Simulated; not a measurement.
**Counterpoise correction, worked out**

The pair of CO (SMILES [C-]#[O+], atoms 1–2) and OCS (SMILES O=C=S, atoms 3–5), both closed shells, in one local arrangement (a lower one may exist), relaxed at PBE0-D4/def2-TZVP:

```xyz
5
angstrom
C 0.0119 0.0213 -1.8597
O 0.0289 0.0432 -2.9825
O -0.9429 -0.8822 1.3852
C -0.1109 -0.1116 1.5877
S 1.0130 0.9294 1.8693
```

Computed with an electronic-structure code (basis: def2-TZVPPD); correlated methods freeze the cores.

CCSD(T) total energies in eV:

| system | geometry | basis functions | energy |
| --- | --- | --- | --- |
| pair | pair | all | -16982.16982 |
| CO | as in the pair | all (partner as ghosts) | -3079.25286 |
| OCS | as in the pair | all (partner as ghosts) | -13902.88609 |
| CO | as in the pair | its own | -3079.24750 |
| OCS | as in the pair | its own | -13902.87879 |
| CO | free (PBE0-D4 minimum) | its own | -3079.24785 |
| OCS | free (PBE0-D4 minimum) | its own | -13902.87916 |

Problem. Work out the interaction energy with and without the counterpoise correction, the superposition error, and the binding energy from the relaxed fragments.

Solution. Without correction: -16982.16982 − (-3079.24750) − (-13902.87879) = -0.04353 eV.
With correction (each fragment in the whole basis): -16982.16982 − (-3079.25286) − (-13902.88609) = -0.03087 eV = -0.71 kcal/mol.
The superposition error is the difference, 0.01266 eV, 29 % of the uncorrected value: each fragment borrows its partner's functions.
Deformation from the free shapes: 0.00035 eV for CO and 0.00037 eV for OCS.
Binding energy from relaxed fragments: -0.03087 + 0.00035 + 0.00037 = -0.03015 eV = -0.70 kcal/mol (electronic, without zero-point energy; negative means bound). For comparison, the corrected interaction energy by CCSD(T) at an estimated basis limit (MP2 extrapolated from triple and quadruple zeta, plus CCSD(T) − MP2 in triple zeta) is -0.036 eV; triple zeta with the correction binds less.

The T1 diagnostic stays at or below 0.021.

For scale, one of the runs: CCSD(T)/def2-TZVPPD, 205 basis functions, launched by `dft run in.yaml --threads 4 --pin off --events-out ev --progress --plain --max-ram 9574MiB`. The run took 48 s on 4 CPU threads of an Arm Neoverse V1 (shared host), with 2.7 GiB of host memory at its peak.
